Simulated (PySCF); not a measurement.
A molecule has these computed properties:

| Item | Value |
|---|---|
| highest occupied level (PBE/def2-TZVPD, PySCF; gas phase, geometry B3LYP-D3(BJ)/def2-TZVP) | -15.87 eV |
| highest occupied level (PBE0/def2-TZVPD, PySCF; gas phase, geometry PBE-D3(BJ)/def2-TZVP) | -17.23 eV |
| orbital gap (PBE/def2-TZVPD, PySCF; gas phase, geometry B3LYP-D3(BJ)/def2-TZVP) | 7.94 eV |
| mean static polarisability (PBE0/def2-TZVPD, PySCF; gas phase, geometry PBE-D3(BJ)/def2-TZVP) | 26.4 bohr³ |
| orbital gap (PBE0/def2-TZVPD, PySCF; gas phase, geometry PBE-D3(BJ)/def2-TZVP) | 10.38 eV |
| mean static polarisability (PBE/def2-TZVPD, PySCF; gas phase, geometry B3LYP-D3(BJ)/def2-TZVP) | 26.6 bohr³ |

**Question.** Which substance is it?
(A) HNP+ (SMILES [NH+]#P)
(B) CH3+ (SMILES [CH3+])
(C) CH4Al+ (SMILES [CH3][AlH+])
(D) C2H4N+ (SMILES CC#[NH+])

**Answer.** D, C2H4N+ (SMILES CC#[NH+]). The others differ: CH3+ (SMILES [CH3+]) has mean static polarisability 9.05 bohr³ (PBE/def2-TZVPD, PySCF; gas phase, geometry B3LYP-D3(BJ)/def2-TZVPD) and orbital gap 5.50 eV (PBE/def2-TZVPD, PySCF; gas phase, geometry B3LYP-D3(BJ)/def2-TZVPD); HNP+ (SMILES [NH+]#P) has orbital gap 5.75 eV (PBE/def2-TZVPD, PySCF; gas phase, geometry ωB97X-D3(BJ)/def2-TZVPD) and orbital gap 8.06 eV (PBE0/def2-TZVPD, PySCF; gas phase, geometry ωB97X-D3(BJ)/def2-TZVPD); CH4Al+ (SMILES [CH3][AlH+]) has orbital gap 5.59 eV (PBE/def2-TZVPD, PySCF; gas phase, geometry PBE0-D3(BJ)/def2-TZVP) and mean static polarisability 34.1 bohr³ (PBE/def2-TZVPD, PySCF; gas phase, geometry PBE0-D3(BJ)/def2-TZVP).
